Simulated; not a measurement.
**Litharge SnO: interlayer binding energy by level of theory**

No measured value is used here.

```csv
level (code),value (meV/Å²),cell (Å³/atom)
LDA,31.1,16.51
PBE,9.3,18.96
PBEsol,___,17.18
PBE-D3(BJ),___,17.51
PBE-D4,34.6,17.41
rVV10,32.5,18.71
r²SCAN,___,17.90
r²SCAN-D4,___,17.35
r²SCAN+rVV10,31.1,17.12
HSE06-D3(BJ),47.7,16.49
PBE0-D3(BJ),39.6,17.51
PBE0-D4,37.5,16.78
```

### Question
Some entries are withheld; supply them.

### Answer

- PBEsol, value (meV/Å²): 22.8
- PBE-D3(BJ), value (meV/Å²): 33.9
- r²SCAN, value (meV/Å²): 14.0
- r²SCAN-D4, value (meV/Å²): 26.0

LDA: LDA has no dispersion term either, though it tends to give short spacings of layers, chains or molecules. PBE, PBEsol, r²SCAN: the cell comes from a level without a dispersion term, which matters for the spacing of layers, chains or molecules. Values are at the level's own relaxed cell; PBE0-D3(BJ) at the PBE-D3(BJ) cell. PBE-D4, PBE0-D4: a distance in the relaxed structure lies near a switch of the dispersion term, which can move the cell. The program's density-functional and Hartree–Fock values are scalar-relativistic unless marked +SOC, with PAW data made under PBE.
